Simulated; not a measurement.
A nudged elastic band was laid between two geometries of AlH$_{3}$O$_{2}$ (6 atoms, charge 0, multiplicity 1).

Level of theory: RKS PBE-D4/def2-SVP.

```
movable images  : 9
climbing image  : yes
spring          : 5.0 eV/Å²
optimiser       : quadratic models (default)
start path      : through a guess of the saddle point
force threshold : 0.03 eV/Å
iteration limit : 60
end points      : relaxed
```

First end point:

```xyz
6
Properties=species:S:1:pos:R:3
O -1.293 -0.311 -0.777
Al 0.267 0.304 -0.415
O 1.122 0.064 1.052
H -1.860 -0.847 -0.203
H 0.977 1.165 -1.530
H 0.829 -0.439 1.826
```

Last end point:

```xyz
6
Properties=species:S:1:pos:R:3
O -1.010 -0.575 -0.065
Al -0.717 1.099 -0.652
O 1.098 0.512 0.411
H -1.840 -1.079 -0.110
H 1.888 0.345 -0.142
H 0.623 -0.366 0.511
```

(1) What changes between the two ends?

(2) Give the energies along the band, and the barrier.

(3) What is the geometry of the highest image?

The band took 24 iterations and of the order of 5 core-minutes.

Results:

(1) Bonds broken: Al2–H5. Bonds formed: O3–H5.

(2) The forces met the threshold. The highest image is number 6 of 0 to 10, 248.6 kJ/mol above the first end and 121.9 kJ/mol above the last; the last end lies 126.8 kJ/mol above the first. The profile has 2 maxima (images 1, 6) with wells between them (image 2): this band takes more than one step, which may be the mechanism or a detour left from its start path. A vibrational analysis at the climbing image gives one clearly imaginary mode, 1243i cm⁻¹: a first-order saddle point. The orbitals stay closed-shell, which can raise the energy where a bond breaks towards radicals; this wasn't checked here.

| image | path coordinate (Å) | energy (kJ/mol) | Al2–H5 (Å) | O3–H5 (Å) |
| --- | --- | --- | --- | --- |
| 0 | 0.00 | 0.0 | 1.58 | 2.81 |
| 1 | 0.56 | 7.8 | 1.58 | 2.79 |
| 2 | 1.12 | 1.0 | 1.59 | 2.83 |
| 3 | 1.67 | 7.5 | 1.58 | 2.72 |
| 4 | 2.23 | 44.8 | 1.58 | 2.52 |
| 5 | 2.79 | 153.0 | 1.60 | 1.97 |
| 6 | 3.35 | 248.6 | 1.73 | 1.39 |
| 7 | 3.90 | 165.0 | 2.18 | 1.00 |
| 8 | 4.45 | 142.6 | 2.58 | 0.98 |
| 9 | 5.01 | 132.9 | 2.72 | 0.98 |
| 10 | 5.56 | 126.8 | 2.76 | 0.98 |

(3) 
```xyz
6
Properties=species:S:1:pos:R:3
O -1.475 -0.669 -0.292
Al -0.228 0.507 -0.517
O 1.039 0.416 0.839
H -2.205 -0.820 -0.914
H 1.456 0.890 -0.395
H 1.456 -0.387 1.233
```

Time of the run: 4.8 min on 1 CPU thread of a shared host.
